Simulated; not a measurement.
Gas-phase electronic energies from the program, PBE0-D4/def2-TZVP geometries. CBS: MP2 limit from def2 TZ/QZ plus the TZ coupled-cluster correction, frozen cores. Functionals use def2-TZVPP. B3LYP here is the variant with VWN-RPA as its local correlation; programs differ in this. One conformer a species, not always the lowest.

Reaction (isomerisation): `C/C=C(\F)OC` → `FC1CCOC1`

CCSD(T)/CBS gives -56.0 kJ/mol.

Task: Another level gave -41.0 kJ/mol. Which?
A. PBE0-D4/def2-TZVPP
B. PBE/def2-TZVPP
C. B3LYP/def2-TZVPP
D. r2SCAN/def2-TZVPP

Result: B. PBE -41.0, B3LYP -32.7, PBE0-D4 -57.1, r2SCAN -45.1 kJ/mol.

Largest T1 diagnostic among the species: 0.011.

The D4 term adds −5.0 kJ/mol with B3LYP and −2.4 kJ/mol with PBE0; it sums over pairs of atoms, weighted by their polarisabilities, and B3LYP, whose exchange is more repulsive, gets the larger term. In def2-TZVPP, CCSD(T) changes the Hartree–Fock value by −9.9 kJ/mol (the triples alone add +2.1 kJ/mol) and MP2 changes it by −14.4 kJ/mol. From PBE to PBE0 (25 % exact exchange), in def2-TZVPP and without D4, ΔE moves by −13.7 kJ/mol.

CCSD(T)/CBS has its own doubt, a few kJ/mol and more with outer-core shells, so smaller differences from it don't rank the levels.

Wall times of runs on species here (13 atoms): PBE0-D4/def2-TZVPP single point (2 runs), 2.9 to 5 s each; PBE0-D4/def2-TZVP relaxation (2 runs), 28 to 47 s each; PBE0-D4/def2-TZVP vibrational analysis, 4.8 min; CCSD(T)/def2-TZVPP single point (2 runs), 5.7 to 7.5 min each. They ran on 4 threads of AMD EPYC 7R43 or Arm Neoverse V2. The hosts were shared, and the program was a development build.
